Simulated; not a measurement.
Relaxation path of BeH (multiplicity 4). Method: PBE/def2-TZVP, unrestricted.

```xyz
2

Be     0.4691     0.1087    -0.4533
H     -0.4691    -0.1087     0.4533
```
Charge 0, spin multiplicity 4.

Energy above the end point at the optimiser's evaluations (trial steps that it rejected included):

```
evaluation | kcal/mol
        1 | ############################## 25.60
        2 | ################# 14.44
        3 | ######## 6.48
        4 | ### 2.48
        5 | # 1.00
        6 | # 0.52
        7 |  0.17
        8 |  0.06
        9 |  0.02
       10 |  0.00
       11 |  0.00
       12 |  0.00
```

Distances along the way (Å):

| evaluation | Be1–H2 |
|---|---|
| 1 | 1.32 |
| 3 | 1.78 |
| 5 | 2.58 |
| 7 | 3.26 |
| 9 | 3.80 |
| 12 | 4.14 |

Outcome: it ends as separated Be + H (closest contact Be1···H2 4.1 Å), SMILES [Be].[H]; shallow minimum of a very loose contact (lowest mode 48 cm⁻¹) (C∞v). Which piece holds the spin is not read from the run. Distances between the pieces and their soft modes are only loosely converged. At this level the state lies 108.1 kcal/mol above the end found at multiplicity 2. <S²> = 3.75.
